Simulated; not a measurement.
**C5H12S (3-methyl-2-butanethiol) at B3LYP/6-31G(d) (Cartesian functions)**

What is the energy change on altering one bond length of C5H12S (3-methyl-2-butanethiol) at B3LYP/6-31G* (Cartesian functions)? 

Program for the calculation: unnamed code.

40 further runs of the same task are left out: 40 set aside as unsound or not needed. Runs told in other sessions of the task aren't counted.

### Step 1. The system as given

C5H12S: 18 atoms, total charge 0, spin state singlet. As SMILES, `CC(C)C(C)S`. Geometry: relaxed at PBE0-D4/def2-TZVP. This is one conformer, not always the lowest.

Some bond lengths: C1–C2 1.524 Å, C2–C3 1.523 Å, C2–C4 1.533 Å, C4–C5 1.517 Å, C4–S6 1.830 Å, C1–H7 1.091 Å, C1–H8 1.095 Å, C1–H9 1.092 Å, C2–H10 1.098 Å, C3–H11 1.095 Å, C3–H12 1.092 Å, C3–H13 1.091 Å, C4–H14 1.096 Å, C5–H15 1.092 Å, C5–H16 1.092 Å, C5–H17 1.093 Å. Some angles: C1–C2–C3 109.7°, C1–C2–C4 111.2°, C3–C2–C4 111.9°, C2–C4–C5 113.5°, C2–C4–S6 108.0°, C5–C4–S6 110.3°, C1–C2–H10 108.3°, C3–C2–H10 108.4°, C4–C2–H10 107.1°, C2–C1–H7 112.6°.

### Step 2. The energy at B3LYP/6-31G(d) (Cartesian functions)

Input file molecule.yaml:

```yaml
crystal:
  periodic: [false, false, false]
  atoms:
    - {symbol: C, position_ang: [0.196250, -0.929860, 1.453060]}
    - {symbol: C, position_ang: [0.645820, -0.071160, 0.276750]}
    - {symbol: C, position_ang: [1.739360, -0.794070, -0.498850]}
    - {symbol: C, position_ang: [-0.539830, 0.304250, -0.619850]}
    - {symbol: C, position_ang: [-1.655840, 1.017340, 0.119940]}
    - {symbol: S, position_ang: [0.091590, 1.352280, -1.980980]}
    - {symbol: H, position_ang: [-0.485240, -0.401880, 2.121190]}
    - {symbol: H, position_ang: [-0.306120, -1.837710, 1.103610]}
    - {symbol: H, position_ang: [1.061310, -1.239700, 2.043730]}
    - {symbol: H, position_ang: [1.061060, 0.865500, 0.671470]}
    - {symbol: H, position_ang: [1.353330, -1.720780, -0.935100]}
    - {symbol: H, position_ang: [2.567040, -1.057070, 0.163830]}
    - {symbol: H, position_ang: [2.141900, -0.188090, -1.312210]}
    - {symbol: H, position_ang: [-0.927340, -0.615950, -1.071100]}
    - {symbol: H, position_ang: [-2.099270, 0.370400, 0.880320]}
    - {symbol: H, position_ang: [-2.454750, 1.310700, -0.563960]}
    - {symbol: H, position_ang: [-1.280250, 1.921330, 0.605740]}
    - {symbol: H, position_ang: [-1.109040, 1.714470, -2.457550]}
basis:
  gaussian: {orbitals: "6-31G*"}
total_charge: 0
hamiltonian: {xc: {name: B3LYP}}
accuracy: high
output: {orbitals: {seedname: orbitals}}
```

On the command line:

```bash
dft run molecule.yaml --threads 1 --pin off --max-ram 3480MiB --events-out events.jsonl --progress --plain --runs-dir runs
```

Output:

```text
Warning: RAYON_NUM_THREADS=1 ignored (pool sized by the plan → 1); use --threads N
Functional definition: B3LYP
  name "B3LYP"
  parameter a0 = 0.2
  parameter ax = 0.72
  parameter ac = 0.81
  exchange = (1 - a0 - ax)*slater_x + ax*b88_x + a0*exact_x
  correlation = (1 - ac)*vwn_rpa_c + ac*lyp_c
2939 factors; integrals over basis functions are off by at most 4.1e-9 eV
mean field evaluation 1: about -16207.0387 eV, gradient 6.2e1 eV
mean field evaluation 2: about -16202.0679 eV, gradient 7.5e1 eV
mean field evaluation 4: about -16216.3711 eV, gradient 3.1e0 eV
mean field evaluation 8: about -16216.6686 eV, gradient 2.3e-1 eV
mean field evaluation 16: about -16216.6687 eV, gradient 6.2e-5 eV
mean field -16216.66874211 eV, -595.9515842197 hartree, gradient 1.7e-8 eV, S^2 0.000000; 0 other end points of the search recorded, 0 dependent functions left out
reference -16216.66878456 eV, -595.9515857798 hartree; 29, 29 occupied and 89, 89 virtual orbitals, 2939 factors
Total energy: -16216.66878456 eV, -595.9515857798 hartree
```

Wall time 11 s (1 thread of Intel Xeon 6975P-C (Granite Rapids), shared host); peak memory 0.56 GiB.

### Step 3. The distorted shape at the same level

Input file job.yaml:

```yaml
crystal:
  periodic: [false, false, false]
  atoms:
    - {symbol: C, position_ang: [0.133955, -1.070379, 1.393844]}
    - {symbol: C, position_ang: [0.583525, -0.211679, 0.217534]}
    - {symbol: C, position_ang: [1.677065, -0.934589, -0.558066]}
    - {symbol: C, position_ang: [-0.602125, 0.163731, -0.679066]}
    - {symbol: C, position_ang: [-1.718135, 0.876821, 0.060724]}
    - {symbol: S, position_ang: [0.029295, 1.211761, -2.040196]}
    - {symbol: H, position_ang: [-0.547535, -0.542399, 2.061974]}
    - {symbol: H, position_ang: [-0.368415, -1.978229, 1.044394]}
    - {symbol: H, position_ang: [0.999015, -1.380219, 1.984514]}
    - {symbol: H, position_ang: [1.061060, 0.865500, 0.671470]}
    - {symbol: H, position_ang: [1.291035, -1.861299, -0.994316]}
    - {symbol: H, position_ang: [2.504745, -1.197589, 0.104614]}
    - {symbol: H, position_ang: [2.079605, -0.328609, -1.371426]}
    - {symbol: H, position_ang: [-0.989635, -0.756469, -1.130316]}
    - {symbol: H, position_ang: [-2.161565, 0.229881, 0.821104]}
    - {symbol: H, position_ang: [-2.517045, 1.170181, -0.623176]}
    - {symbol: H, position_ang: [-1.342545, 1.780811, 0.546524]}
    - {symbol: H, position_ang: [-1.171335, 1.573951, -2.516766]}
basis:
  gaussian: {orbitals: "6-31G*"}
hamiltonian: {xc: {name: B3LYP}}
accuracy: high
output: {orbitals: {seedname: orbitals}}
```

On the command line:

```bash
dft run job.yaml --threads 1 --pin off --max-ram 3480MiB --events-out events.jsonl --progress --plain --runs-dir runs
```

Output, cut to the lines that bear on the results:

```text
Warning: RAYON_NUM_THREADS=1 ignored (pool sized by the plan → 1); use --threads N
[... 7 set-up lines as earlier in the session ...]
2946 factors; integrals over basis functions are off by at most 6.8e-9 eV
mean field evaluation 1: about -16206.7141 eV, gradient 6.2e1 eV
mean field evaluation 2: about -16201.2892 eV, gradient 7.6e1 eV
mean field evaluation 4: about -16216.0748 eV, gradient 3.0e0 eV
mean field evaluation 8: about -16216.3656 eV, gradient 2.2e-1 eV
mean field evaluation 16: about -16216.3658 eV, gradient 7.6e-5 eV
mean field -16216.36578001 eV, -595.9404505678 hartree, gradient 2.7e-8 eV, S^2 0.000000; 0 other end points of the search recorded, 0 dependent functions left out
reference -16216.36582272 eV, -595.9404521373 hartree; 29, 29 occupied and 89, 89 virtual orbitals, 2946 factors
Total energy: -16216.36582272 eV, -595.9404521373 hartree
```

Run time: 11 s. Hardware: 1 thread of Intel Xeon 6975P-C (Granite Rapids), shared host; peak memory 0.56 GiB.

### Step 4. Summary of results

At B3LYP/6-31G* (Cartesian functions):

| quantity | value |
| --- | --- |
| first shape: total energy | -595.95159 Eh |
| first shape: HOMO energy | -6.27 eV |
| first shape: LUMO energy | 0.87 eV |
| first shape: HOMO–LUMO gap | 7.14 eV |
| distorted shape: total energy | -595.94045 Eh |
| distorted shape: HOMO energy | -6.27 eV |
| distorted shape: LUMO energy | 0.85 eV |
| distorted shape: HOMO–LUMO gap | 7.12 eV |
| energy change with the C2–H10 bond stretched from 1.098 to 1.263 Å | 0.303 eV |

In words: With the C2–H10 bond stretched from 1.098 to 1.263 Å the energy rises by 0.30 eV (7.0 kcal/mol). The first shape isn't relaxed at this level, so the change isn't measured from a minimum.
